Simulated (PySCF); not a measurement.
Gas-phase reaction: N₂H₂ + C₄H₆ (cyclic) ⇌ 2 CH₃CN + 2 H

Method: PySCF energies plus ideal-gas RRHO corrections (1 bar). The comparison is the NASA 1993 polynomial table, which mixes measured and estimated data. † marks an energy on the PBE0/def2-TZVP geometry and frequencies; other levels use their own. 6-31G* has spherical d functions here. Open shells (unrestricted): H (multiplicity 2); the rest are closed-shell singlets. B3LYP is the form with VWN-RPA correlation. The harmonic model lacks anharmonicity and excited electronic states, which grow with temperature; levels with a mode under 35 cm⁻¹ are left out. The table's entry may be an old estimate for N₂H₂, C₄H₆ (cyclic), CH₃CN (not checked at source).

ΔH° and ΔS° at 298 K: table 196 kJ, 236 J/K; B3LYP/6-31G* 216 kJ, 234 J/K; BLYP/def2-TZVP† 188 kJ, 234 J/K; HF/def2-TZVP† 66 kJ, 234 J/K; LDA/def2-TZVP† 323 kJ, 234 J/K; ωB97M-V/def2-TZVP† 226 kJ, 234 J/K.

Question: With the heat capacities included, give log10 K at 500, 800, 1200, 1400, 2000 K for each.

Answer: 
```json
[
 {"T (K)": "500", "table": "-7.9", "B3LYP/6-31G*": "-10.1", "BLYP/def2-TZVP†": "-7.2", "HF/def2-TZVP†": "5.6", "LDA/def2-TZVP†": "-21.3", "ωB97M-V/def2-TZVP†": "-11.1"},
 {"T (K)": "800", "table": "0.2", "B3LYP/6-31G*": "-1.2", "BLYP/def2-TZVP†": "0.6", "HF/def2-TZVP†": "8.6", "LDA/def2-TZVP†": "-8.2", "ωB97M-V/def2-TZVP†": "-1.8"},
 {"T (K)": "1200", "table": "4.8", "B3LYP/6-31G*": "3.8", "BLYP/def2-TZVP†": "5.1", "HF/def2-TZVP†": "10.4", "LDA/def2-TZVP†": "-0.8", "ωB97M-V/def2-TZVP†": "3.4"},
 {"T (K)": "1400", "table": "6.1", "B3LYP/6-31G*": "5.3", "BLYP/def2-TZVP†": "6.4", "HF/def2-TZVP†": "10.9", "LDA/def2-TZVP†": "1.3", "ωB97M-V/def2-TZVP†": "4.9"},
 {"T (K)": "2000", "table": "8.4", "B3LYP/6-31G*": "7.9", "BLYP/def2-TZVP†": "8.7", "HF/def2-TZVP†": "11.9", "LDA/def2-TZVP†": "5.1", "ωB97M-V/def2-TZVP†": "7.7"}
]
```
Ten kJ in ΔG° is worth 1.04 decades in K at 500 K and 0.26 at 2000 K. Holding ΔH° and ΔS° at their 298 K values would give 7.2 (table), 6.6 (B3LYP/6-31G*), 7.3 (BLYP/def2-TZVP†) at 2000 K.
